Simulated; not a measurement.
Basis-set extrapolation for C4H6F2, SMILES `FC1(F)CCC1` (PBE0-D4/def2-TZVP geometry, frozen core, the Gaussian-basis code of the program). Multiplicity 1, RHF reference.

```json
{"": "HF", "def2-TZVPP": "-353.968928", "def2-QZVPP": "-353.984296"}
{"": "MP2 correlation", "def2-TZVPP": "-1.162558", "def2-QZVPP": "-1.253378"}
{"": "CCSD(T) correlation", "def2-TZVPP": "-1.240357", "def2-QZVPP": "not run"}
```

Energies in hartree. Use E(X) = E(∞) + A·exp(−7.88·√X) for Hartree–Fock and E(X) = E(∞) + B·X^(−2.97) for correlation, with X = 3 and 4, and add CCSD(T) minus MP2 of the smaller set to the MP2 limit.

**Question.** What is the CCSD(T) energy at the basis-set limit?

**Answer.** HF limit: -353.984296 + (-0.015368) × 0.13774 = -353.98641. MP2 limit: -1.253378 + (-0.090820) × 0.74074 = -1.32065. Higher-order term: -1.240357 − (-1.162558) = -0.07780. Total: -355.38486 hartree, 461.0 kJ/mol below CCSD(T)/def2-TZVPP.

Wall-clock times of runs on this molecule (12 atoms): PBE0-D4/def2-TZVPP single point, 2.7 s; PBE0-D4/def2-TZVP relaxation, 15 s; MP2/def2-QZVPP single point, 26 s; CCSD(T)/def2-TZVPP single point, 4.5 min. They ran on 4 threads (processor not recorded). The program was a development build.
